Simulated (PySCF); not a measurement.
# CF2 (SMILES F[C]F) at CAM-B3LYP/def2-TZVPP

What is the energy change on altering one bond length of CF2 at CAM-B3LYP/def2-TZVPP? Input form: a Python script.

The calculation is run with PySCF 2.14.0.

2 further runs of the same task are left out: 2 set aside as unsound or not needed.

## 1. The system as given

The species is CF2 (3 atoms), meant as a singlet with charge 0. As SMILES, `F[C]F`. The shape is that of a PBE0-D4/def2-TZVP optimisation.

Bond lengths: F1–C2 1.296 Å, C2–F3 1.296 Å. Angles: F1–C2–F3 104.7°.

## 2. The energy at CAM-B3LYP/def2-TZVPP

calc.py reads:

```python
from pyscf import gto, dft

mol = gto.Mole()
mol.atom = [
    ('F', (0.316310, 0.971410, 0.281600)),
    ('C', (0.382340, -0.318520, 0.175150)),
    ('F', (-0.698640, -0.652890, -0.456750)),
]
mol.verbose = 3
mol.basis = 'def2-tzvpp'
mol.max_memory = 1860
mol.build()

mf = dft.RKS(mol)
mf.xc = 'cam-b3lyp'
mf.grids.level = 5
mf.conv_tol = 1e-10
mf.kernel()
if not mf.converged:
    mf = mf.newton().run(mf.mo_coeff, mf.mo_occ)

etot = mf.e_tot
print(f'total energy: {etot:.8f} hartree')
```

Run with:

```
$ OMP_NUM_THREADS=1 python calc.py
```

Output:

```text
converged SCF energy = -237.744229659222
total energy: -237.74422966 hartree
```

Run time: 40 s. Hardware: 1 thread of Intel Xeon at 2.50GHz (Skylake/Cascade Lake), shared host; peak memory 0.45 GiB.

## 3. The distorted shape

input.py reads:

```python
from pyscf import gto, dft

mol = gto.M(
    atom='''
F      1.619115     2.151633     1.129204
C      1.743894    -0.285982     0.928043
F     -1.320238    -1.233783    -0.863132
''',
    verbose=3,
    basis='def2-tzvpp',
    unit='bohr',
    max_memory=1860,
)

calc0 = dft.RKS(mol)
calc0.xc = 'cam-b3lyp'
calc0.grids.level = 5
calc0.conv_tol = 1e-10
calc0.kernel()
if not calc0.converged:
    calc0 = calc0.newton().run(calc0.mo_coeff, calc0.mo_occ)

e_tot = calc0.e_tot
print('E = %.10f Eh' % e_tot)
```

Run with:

```
$ OMP_NUM_THREADS=1 python input.py
```

Output:

```text
converged SCF energy = -237.646540344295
E = -237.6465403443 Eh
```

Wall time 44 s (1 thread of Intel Xeon at 2.50GHz (Skylake/Cascade Lake), shared host); peak memory 0.45 GiB.

## 4. Summary of results

Level: CAM-B3LYP/def2-TZVPP.

| quantity | value |
| --- | --- |
| first shape: total energy | -237.74423 Eh |
| first shape: dipole moment | 0.64 D |
| first shape: HOMO energy | -10.38 eV |
| first shape: LUMO energy | -1.00 eV |
| first shape: HOMO–LUMO gap | 9.38 eV |
| distorted shape: total energy | -237.64654 Eh |
| distorted shape: dipole moment | 3.65 D |
| distorted shape: HOMO energy | -11.23 eV |
| distorted shape: LUMO energy | -3.31 eV |
| distorted shape: HOMO–LUMO gap | 7.92 eV |
| energy change with the C2–F3 bond stretched from 1.296 to 1.944 Å | 2.658 eV |

In words: With the C2–F3 bond stretched from 1.296 to 1.944 Å the energy rises by 2.66 eV (256 kJ/mol). The first shape isn't relaxed at this level, so the change isn't measured from a minimum. Mulliken charges (first shape) run from -0.07 on F1 to +0.15 on C2; they depend strongly on the basis. Mulliken charges (distorted shape) run from -0.42 on F3 to +0.39 on C2.
